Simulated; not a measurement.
H6N2Si (`N[SiH2]N`). Total charge 0; spin multiplicity 1.

| atom | x (Å) | y (Å) | z (Å) |
| --- | --- | --- | --- |
| N1 | 0.364 | 1.229 | -0.698 |
| Si2 | -0.371 | -0.267 | -0.309 |
| N3 | 0.239 | -0.795 | 1.200 |
| H4 | 0.288 | 2.028 | -0.091 |
| H5 | 0.505 | 1.494 | -1.658 |
| H6 | -0.075 | -1.120 | -1.497 |
| H7 | -1.849 | -0.265 | -0.105 |
| H8 | -0.325 | -1.365 | 1.808 |
| H9 | 1.224 | -0.940 | 1.350 |

Question: List the harmonic frequencies (cm⁻¹, unscaled) at PBE0-D4/def2-TZVP. (Estimate.)

Answer: Computed: 206, 252, 334, 348, 422, 599, 682, 814, 821, 889, 900, 981, 987, 1574, 1577, 2172, 2187, 3612, 3614, 3712, 3713.

Question: Is this a minimum?

Answer: Yes, all 21 modes are real.

Question: Give the ideal-gas thermochemistry at 298.15 K and 1 bar (rigid rotor, harmonic oscillator; point group C2, symmetry number 2).

Answer: Zero-point energy 181.8 kJ/mol; H(298) − E = 198.8 kJ/mol; entropy 289.7 J/(mol·K), of which translation 160.4, rotation 92.7, vibration 36.7; G(298) − E = 112.4 kJ/mol.

Question: And at 400, 500, 600, 800 and 1000 K?

Answer: 
```csv
T (K),H − E (kJ/mol),S (J/mol/K),G − E (kJ/mol)
400,208.8,318.3,81.4
500,220.0,343.5,48.3
600,232.5,366.1,12.8
800,260.0,405.6,-64.5
1000,290.2,439.3,-149.0
```

Question: Rotational constants (cm⁻¹)?

Answer: 0.6748, 0.2297, 0.1877.

Wall times of runs on this molecule (9 atoms): PBE0-D4/def2-TZVP relaxation, 17 s; PBE0-D4/def2-TZVP vibrational analysis, 53 s. They ran on 2 threads of AMD EPYC 7R13. The hosts were shared with other jobs. The program was a development build.
